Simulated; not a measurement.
in.yaml

```yaml
crystal:
  periodic: [false, false, false]
  atoms:
    - {symbol: As, position_ang: [0.000000, 0.000000, 0.000000]}
    - {symbol: H, position_ang: [0.000000, 0.000000, 1.409000]}
basis:
  gaussian: {orbitals: def2-SVPD}
magnetization: {spin_polarized: false}
correlation: {method: ccsdt, electrons: outside_noble_gas}
output: {forces: true}
```

```sh
$ dft run in.yaml --threads 1 --pin off --events-out ev --progress --plain --max-ram 2393MiB
```

Output:

```
695 factors; integrals over basis functions are off by at most 2.5e-7 eV
mean field evaluation 1: about -60801.1916 eV, gradient 6.1e0 eV
mean field evaluation 2: about -60801.1997 eV, gradient 6.2e0 eV
mean field evaluation 4: about -60801.3795 eV, gradient 7.7e-1 eV
mean field evaluation 8: about -60801.3807 eV, gradient 4.0e-4 eV
mean field evaluation 16: about -60801.0435 eV, gradient 8.6e0 eV
mean field evaluation 32: about -60801.0435 eV, gradient 8.6e0 eV
mean field -60801.38072237 eV, -2234.4095288911 hartree, gradient 2.7e-6 eV, S^2 0.000000; 3 other end points of the search recorded, 0 dependent functions left out; unrestricted orbitals would lower it
mean field evaluation 64: about -60802.8331 eV, gradient 2.4e-4 eV
unrestricted determinant -60802.83314521 eV, -2234.4629044457 hartree, S^2 1.0265
14 core orbitals not correlated: weight in the atoms' cores, before any rotation towards them, 1.000 or more for the frozen orbitals, at most 0.000 for the correlated occupied ones
reference -60801.38072237 eV, -2234.4095288911 hartree; 3, 3 occupied and 29, 29 virtual orbitals, 695 factors
second order -2.46460474 eV of doubles, -0.00000000 eV of singles
cycle   1  -2.92864443 eV  change   -4.6e-1 eV  update   6.6e-2
cycle   2  -3.21196776 eV  change   -2.8e-1 eV  update   3.8e-2
cycle   3  -3.23988844 eV  change   -2.8e-2 eV  update   2.6e-2
cycle   4  -3.26593763 eV  change   -2.6e-2 eV  update   2.4e-2
cycle   5  -3.33690441 eV  change   -7.1e-2 eV  update   2.2e-2
cycle   6  -3.51646535 eV  change   -1.8e-1 eV  update   1.9e-2
cycle   7  -3.52217817 eV  change   -5.7e-3 eV  update   7.8e-3
cycle   8  -3.57266631 eV  change   -5.0e-2 eV  update   4.9e-3
cycle   9  -3.54628770 eV  change    2.6e-2 eV  update   2.1e-3
cycle  10  -3.56073101 eV  change   -1.4e-2 eV  update   1.6e-3
cycle  11  -3.55801518 eV  change    2.7e-3 eV  update   3.0e-4
cycle  12  -3.55898128 eV  change   -9.7e-4 eV  update   1.3e-4
cycle  13  -3.55895620 eV  change    2.5e-5 eV  update   2.5e-5
cycle  14  -3.55892343 eV  change    3.3e-5 eV  update   8.7e-6
cycle  15  -3.55891539 eV  change    8.0e-6 eV  update   2.8e-6
cycle  16  -3.55891573 eV  change   -3.4e-7 eV  update   9.2e-7
cycle  17  -3.55891525 eV  change    4.8e-7 eV  update   3.6e-7
WARN: these amplitudes may be one of several solutions (largest doubles amplitude 0.94, level shift 0.00 eV)
the calculation of the forces begins
Total energy: -60804.93963762 eV, -2234.5403166142 hartree
Atom 0 at     0.000000     0.000000     0.000000 Å, force    -0.000000    -0.000000    -2.960691 eV/Å
Atom 1 at     0.000000     0.000000     1.409000 Å, force     0.000000     0.000000     2.960691 eV/Å
Dipole moment:     0.000000    -0.000000     0.075786 e Å
```

Forces (eV/Å):
```
As   0.000  0.000 -2.961
H    0.000  0.000  2.961
```

Ran on 1 thread of Arm Neoverse V2, shared host: 4.5 s wall, 0.12 GiB peak host memory.
